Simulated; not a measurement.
**Fluorite CaF2: smallest direct gap on the k points sampled by level of theory**

No measured value is used here.

```tsv
level (code)	value (eV)
LDA	7.18
PBE	___
r²SCAN	8.21
PBE0	___
Hartree–Fock	19.26
G0W0@HSE06	12.35
G0W0@PBEsol	11.34
```

Q: Complete the blanks.

A: 
- PBE, value (eV): 7.55
- PBE0, value (eV): 10.40

At these levels the smallest gap is indirect and lower: LDA 6.92, PBE 7.30, r²SCAN 7.95, PBE0 10.13, Hartree–Fock 18.97, G0W0@HSE06 12.06, G0W0@PBEsol 11.07 eV. Computed values are for a static lattice.  G0W0@HSE06: GW on a hybrid start was not checked against another program. Values are at the measured cell. Cutoffs and k meshes differ between the levels. The program's density-functional and Hartree–Fock values are scalar-relativistic unless marked +SOC, with PAW data made under PBE.
